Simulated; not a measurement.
in.yaml

```yaml
crystal:
  periodic: [false, false, false]
  atoms:
    - {symbol: W, position_ang: [-0.000251, -0.010438, 0.000352]}
    - {symbol: H, position_ang: [-0.001084, 0.922220, 1.387399]}
    - {symbol: H, position_ang: [0.046880, 0.981530, -1.451614]}
basis:
  gaussian: {orbitals: def2-TZVPP, point_charges: [{charge: -0.50, position_ang: [3.152, -0.926, 0.019]}]}
correlation: {method: fci, electrons: all}
```

```sh
$ dft run in.yaml --threads 1 --pin off --events-out ev --progress --plain --max-ram 2393MiB
```

Problem. How does this run end?

Solution. Out of memory. The input was made wrong on purpose (too large for memory), so the run isn't a sound calculation of what was asked.
```
1060 factors; integrals over basis functions are off by at most 1.9e-7 eV
mean field evaluation 1: about -1830.9164 eV, gradient 2.0e1 eV
mean field evaluation 2: about -1830.9168 eV, gradient 2.0e1 eV
mean field evaluation 4: about -1832.1772 eV, gradient 2.8e0 eV
mean field evaluation 8: about -1832.3980 eV, gradient 9.3e-1 eV
mean field evaluation 16: about -1832.5667 eV, gradient 5.7e-1 eV
mean field evaluation 32: about -1833.4890 eV, gradient 2.1e-2 eV
mean field evaluation 64: about -1833.4612 eV, gradient 3.2e0 eV
mean field evaluation 96: about -1833.3940 eV, gradient 7.1e-1 eV
mean field evaluation 128: about -1833.4853 eV, gradient 8.0e-1 eV
mean field evaluation 160: about -1832.5434 eV, gradient 2.8e-1 eV
mean field evaluation 192: about -1833.4497 eV, gradient 2.7e-1 eV
mean field evaluation 224: about -1833.4153 eV, gradient 3.0e-1 eV
mean field -1833.48896288 eV, -67.3794766025 hartree, gradient 2.6e-6 eV, S^2 0.000000; 14 other end points of the search recorded, 0 dependent functions left out; unrestricted orbitals would lower it
unrestricted determinant -1835.03665922 eV, -67.4363533939 hartree, S^2 1.9688
reference -1833.48896288 eV, -67.3794766025 hartree; 8, 8 occupied and 76, 76 virtual orbitals, 1060 factors
Error: with its determinants' occupation strings, the run needs 714.75 GiB of memory, and 2.33 GiB are given
refused for memory
```

Run time: the run behind this (3 atoms in its input) lasted 11 s of wall time on one thread of Arm Neoverse N1. The host was shared with other jobs. The program was a development build.
